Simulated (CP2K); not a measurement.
# HCl (hydrogen chloride) at SCS-MP2/def2-TZVPD (lebedev grid 194, ngrids 4, radial grid 150)

Aim: the vertical ionisation energy of HCl (hydrogen chloride) at SCS-MP2/def2-TZVPD (lebedev grid 194, ngrids 4, radial grid 150), from 2 runs. 

The calculation is run with CP2K 2026.2.

5 further runs of the same task are left out: 2 that didn't finish, 3 set aside as unsound or not needed. Runs told in other sessions of the task aren't counted.

### Step 1. Starting point

The species is HCl (2 atoms), meant as a singlet with charge 0. As SMILES, `Cl`. Geometry: relaxed at PBE0-D4/def2-TZVP.

Bond lengths: Cl1–H2 1.279 Å.

### Step 2. The energy at SCS-MP2/def2-TZVPD (lebedev grid 194, ngrids 4, radial grid 150)

File run.inp:

```
&GLOBAL
  PROJECT_NAME run
  RUN_TYPE ENERGY
  PRINT_LEVEL MEDIUM
&END GLOBAL

&FORCE_EVAL
  METHOD Quickstep
  &DFT
    BASIS_SET_FILE_NAME ./def2_tzvpd.basis
    POTENTIAL_FILE_NAME POTENTIAL
    &QS
      METHOD GAPW
      EPS_DEFAULT 1.0E-10
    &END QS
    ! plane-wave cutoff in Ry
    &MGRID
      CUTOFF 320
      REL_CUTOFF 40
      NGRIDS 4
    &END MGRID
    &POISSON
      PERIODIC NONE
      POISSON_SOLVER ANALYTIC
    &END POISSON
    &SCF
      SCF_GUESS ATOMIC
      EPS_SCF 1.0E-06
      MAX_SCF 150
      ADDED_MOS 10
      &DIAGONALIZATION
        ALGORITHM STANDARD
      &END DIAGONALIZATION
      &MIXING
        METHOD DIRECT_P_MIXING
        ALPHA 0.4
      &END MIXING
    &END SCF
    ! exchange and correlation
    &XC
      &XC_FUNCTIONAL NONE
      &END XC_FUNCTIONAL
      &HF
        FRACTION 1
        &SCREENING
          EPS_SCHWARZ 1.0E-09
        &END SCREENING
        &MEMORY
          MAX_MEMORY 1050
        &END MEMORY
      &END HF
      ! correlation from orbitals
      &WF_CORRELATION
        &MP2
          METHOD DIRECT_CANONICAL
        &END MP2
        SCALE_S 1.2
        SCALE_T 0.333333
        MEMORY 900
      &END WF_CORRELATION
    &END XC
    ! extra output
    &PRINT
      &MOMENTS
        PERIODIC F
        REFERENCE COM
        MAX_MOMENT 1
      &END MOMENTS
      &MO ON
        ENERGIES T
        OCCUPATION_NUMBERS T
        NDIGITS 6
        &EACH
          QS_SCF 0
        &END EACH
        ADD_LAST NUMERIC
      &END MO
      &HIRSHFELD OFF
      &END HIRSHFELD
    &END PRINT
  &END DFT
  ! atoms, cell and kinds
  &SUBSYS
    &CELL
      ABC 9.7 9 9.2
      PERIODIC NONE
    &END CELL
    &COORD
      SCALED T
      Cl   0.55628866   0.48016667   0.53052174
      H    0.44371134   0.51983333   0.46947826
    &END COORD
    &KIND Cl
      BASIS_SET def2-TZVPD
      POTENTIAL ALL
      LEBEDEV_GRID 194
      RADIAL_GRID 150
    &END KIND
    &KIND H
      BASIS_SET def2-TZVPD
      POTENTIAL ALL
      LEBEDEV_GRID 194
      RADIAL_GRID 150
    &END KIND
  &END SUBSYS
&END FORCE_EVAL
```

The run is started by

```
$ OMP_NUM_THREADS=1 cp2k.psmp -i run.inp > run.out 2>&1
```

Log:

```text
CP2K| version string:                                       CP2K version 2026.2
[...]
 GLOBAL| Method name                                                        CP2K
[...]
 GLOBAL| Run type                                                         ENERGY
[...]
 DFT| Spin restricted Kohn-Sham (RKS) calculation                            RKS
 DFT| Multiplicity                                                             1
[...]
 DFT| Charge                                                                   0
[...]
 QS| Method:                                                                GAPW
[...]
 QS| Density cutoff [a.u.]:                                                160.0
[...]
 QS| Relative density cutoff [a.u.]:                                        20.0
[...]
                             - Atoms:                                          2
[...]
                             - Spherical basis functions:                     55
[...]
 Number of electrons:                                                         18
[...]
     1 P_Mix/Diag. 0.40E+00    2.2     0.25110936      -460.0582941096 -4.60E+02
[...]
    12 DIIS/Diag.  0.35E-06    0.3     0.00000017      -460.0994331639 -1.15E-11
  *** SCF run converged in    12 steps ***
[...]
  Overlap energy of the core charge distribution:               0.00000082633942
  Self energy of the core charge distribution:               -200.25290035557865
  Core Hamiltonian energy:                                   -265.27106862280760
  Hartree energy:                                              49.80032851176181
  Exchange-correlation energy:                                  0.00000000000000
  Hartree-Fock Exchange energy:                               -27.88997766817862
[...]
                     Mulliken Population Analysis
 #  Atom  Element  Kind  Atomic population                           Net charge
       1     Cl       1         17.312669                             -0.312669
       2     H        2          0.687331                              0.312669
 # Total charge                             18.000000                 -0.000000
[...]
  Dipole moment [Debye]
    X= -0.1012238E+01 Y=  0.3309466E+00 Z= -0.5205987E+00  Total=      1.1854009
[...]
 ENERGY| Total FORCE_EVAL ( QS ) energy [hartree]           -460.391272467988642
[...]
```

Run time: 6.6 s. Hardware: 1 thread of Arm Neoverse V1, shared host; peak memory 0.48 GiB.

### Step 3. The doublet cation, same level

File mol.inp:

```
&GLOBAL
   PROJECT_NAME mol
   RUN_TYPE ENERGY
   PRINT_LEVEL MEDIUM
&END GLOBAL

&FORCE_EVAL
   METHOD QUICKSTEP
   &DFT
      BASIS_SET_FILE_NAME ./def2_tzvpd.basis
      POTENTIAL_FILE_NAME POTENTIAL
      CHARGE 1
      MULTIPLICITY 2
      UNRESTRICTED_KOHN_SHAM T
      &QS
         METHOD GAPW
         EPS_DEFAULT 1.0E-10
      &END QS
      &MGRID
         CUTOFF 320
         REL_CUTOFF 40
         NGRIDS 4
      &END MGRID
      &POISSON
         PERIODIC NONE
         POISSON_SOLVER ANALYTIC
      &END POISSON
      &SCF
         SCF_GUESS ATOMIC
         EPS_SCF 1.0E-06
         MAX_SCF 60
         ADDED_MOS 3
         &DIAGONALIZATION
            ALGORITHM STANDARD
         &END DIAGONALIZATION
         &MIXING
            METHOD DIRECT_P_MIXING
            ALPHA 0.4
         &END MIXING
      &END SCF
      &XC
         &XC_FUNCTIONAL NONE
         &END XC_FUNCTIONAL
         &HF
            FRACTION 1
            &SCREENING
               EPS_SCHWARZ 1.0E-09
            &END SCREENING
            &MEMORY
               MAX_MEMORY 1050
            &END MEMORY
         &END HF
         &WF_CORRELATION
            &MP2
               METHOD DIRECT_CANONICAL
            &END MP2
            SCALE_S 1.2
            SCALE_T 0.333333
            MEMORY 900
         &END WF_CORRELATION
      &END XC
      &PRINT
         &MOMENTS
            PERIODIC F
            REFERENCE COM
            MAX_MOMENT 1
         &END MOMENTS
         &MO ON
            ENERGIES T
            OCCUPATION_NUMBERS T
            NDIGITS 6
            &EACH
               QS_SCF 0
            &END EACH
            ADD_LAST NUMERIC
         &END MO
         &HIRSHFELD OFF
         &END HIRSHFELD
      &END PRINT
   &END DFT
   &SUBSYS
      &CELL
         ABC 9.7 9 9.2
         PERIODIC NONE
      &END CELL
      &COORD
         SCALED T
         Cl   0.55628866   0.48016667   0.53052174
         H    0.44371134   0.51983333   0.46947826
      &END COORD
      &KIND Cl
         BASIS_SET def2-TZVPD
         POTENTIAL ALL
         LEBEDEV_GRID 194
         RADIAL_GRID 150
      &END KIND
      &KIND H
         BASIS_SET def2-TZVPD
         POTENTIAL ALL
         LEBEDEV_GRID 194
         RADIAL_GRID 150
      &END KIND
   &END SUBSYS
&END FORCE_EVAL
```

The run is started by

```
$ OMP_NUM_THREADS=1 cp2k.psmp mol.inp > mol.out
```

Log:

```text
CP2K| version string:                                       CP2K version 2026.2
[...]
 GLOBAL| Method name                                                        CP2K
[...]
 GLOBAL| Run type                                                         ENERGY
[...]
 DFT| Spin unrestricted (spin-polarized) Kohn-Sham calculation               UKS
 DFT| Multiplicity                                                             2
[...]
 DFT| Charge                                                                   1
[...]
 QS| Method:                                                                GAPW
[...]
 QS| Density cutoff [a.u.]:                                                160.0
[...]
 QS| Relative density cutoff [a.u.]:                                        20.0
[...]
                             - Atoms:                                          2
[...]
                             - Spherical basis functions:                     55
[...]
 Number of electrons:                                                          9
[...]
     1 P_Mix/Diag. 0.40E+00    2.3     0.30037275      -443.7384767582 -4.44E+02
[...]
    16 DIIS/Diag.  0.23E-05    0.5     0.00000079      -459.6756073775 -8.61E-11
  *** SCF run converged in    16 steps ***
[...]
  Overlap energy of the core charge distribution:               0.00000082633942
  Self energy of the core charge distribution:               -200.25290035557865
  Core Hamiltonian energy:                                   -265.53992431196485
  Hartree energy:                                              50.25616607589173
  Exchange-correlation energy:                                  0.00000000000000
  Hartree-Fock Exchange energy:                               -27.61634551651352
[...]
  Ideal and single determinant S**2 :                    0.750000       0.761904
[...]
                     Mulliken Population Analysis
 #  Atom  Element  Kind  Atomic population (alpha,beta) Net charge  Spin moment
       1     Cl       1         8.774954     7.725217     0.499829     1.049737
       2     H        2         0.225046     0.274783     0.500171    -0.049737
 # Total charge and spin        9.000000     8.000000     1.000000     1.000000
[...]
  Dipole moment [Debye]
    X= -0.1429965E+01 Y=  0.4674917E+00 Z= -0.7354192E+00  Total=      1.6745714
[...]
 ENERGY| Total FORCE_EVAL ( QS ) energy [hartree]           -459.927034980307837
[...]
```

It took 12 s on 1 thread of Arm Neoverse V1, shared host; peak memory 0.51 GiB.

### Step 4. Summary of results

Level: SCS-MP2/def2-TZVPD (lebedev grid 194, ngrids 4, radial grid 150).

| quantity | value |
| --- | --- |
| singlet HCl: total energy | -460.39127 Eh |
| singlet HCl: dipole moment (of the density that the program reports) | 1.19 D |
| singlet HCl: HOMO energy (Hartree–Fock orbitals) | -13.00 eV |
| singlet HCl: LUMO energy (Hartree–Fock orbitals) | 0.95 eV |
| singlet HCl: HOMO–LUMO gap (Hartree–Fock orbitals) | 13.95 eV |
| singlet HCl: correlation energy | -291.8 mEh |
| doublet cation: total energy | -459.92703 Eh |
| doublet cation: HOMO energy (Hartree–Fock orbitals) (highest over α and β) | -23.04 eV |
| doublet cation: LUMO energy (Hartree–Fock orbitals) (lowest over α and β) | -10.30 eV |
| doublet cation: correlation energy | -251.4 mEh |
| doublet cation: ⟨S²⟩ of the reference determinant | 0.762 |
| vertical ionisation energy (to the doublet cation) | 12.633 eV |

Removing an electron at fixed nuclei costs 12.63 eV (1219 kJ/mol).
